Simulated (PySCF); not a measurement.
HLi, triplet, at the geometry of the source list (a higher spin typed on purpose: for a closed-shell molecule this is an excited state), with bond 2-1 at 1.4 times its length. Base run: CASSCF(4,4)/6-31G* (PySCF).

Here is a job for PySCF.
```python
from pyscf import gto, scf, mcscf
import numpy

mol = gto.M(
    atom='''
Li    0.409200    0.099800   -0.548300
H    -0.736560   -0.179640    0.986940
''',
    basis='6-31g*',
    charge=0,
    spin=2,
    verbose=3,
)

mf = scf.ROHF(mol)
mf.kernel()
mc = mcscf.CASSCF(mf, 4, 4)
mc.fix_spin_(ss=2.0)
mc.kernel()
occ = numpy.linalg.eigvalsh(mc.fcisolver.make_rdm1(mc.ci, mc.ncas, mc.nelecas))[::-1]
ss = mc.fcisolver.spin_square(mc.ci, mc.ncas, mc.nelecas)[0]
print('natural occupations', occ.round(4), ' <S^2>', round(ss, 4))
```

Variants of this job, named by their change:

```csv
change,ΔE vs base (kcal/mol),natural occupations,<S^2> of the state
base,0.000,2.00 1.00 1.00 0.00,2.00
correction = SC-NEVPT2,-0.276,2.00 1.00 1.00 0.00,2.00
state_average = 2 states,0.042,-,-
orbitals = fixed (CASCI),0.000,2.00 1.00 1.00 0.00,2.00
"active space = 2 electrons, 3 orbitals",0.001,1.00 1.00 0.00,2.00
fix_spin_ = off,0.000,2.00 1.00 1.00 0.00,2.00
solver = newton,-0.050,2.00 1.00 1.00 0.00,2.00
conv_tol = 1e-5,0.000,2.00 1.00 1.00 0.00,2.00
"active space = 4 electrons, 6 orbitals",-0.002,2.00 1.00 1.00 0.00 0.00 0.00,2.00
"active space = 4 electrons, 5 orbitals",-0.001,2.00 1.00 1.00 0.00 0.00,2.00
orbitals = fixed (CASCI); correction = SC-NEVPT2,-0.276,2.00 1.00 1.00 0.00,2.00
```

Active orbitals are taken around the Fermi level unless the row says otherwise; CASSCF can end in different local minima, and two programs can end on different orbitals. State-averaged rows give the lowest state.

Open shells are given as the SCF converged; they aren't shown to be the lowest states, and a large step between rows can be another state.
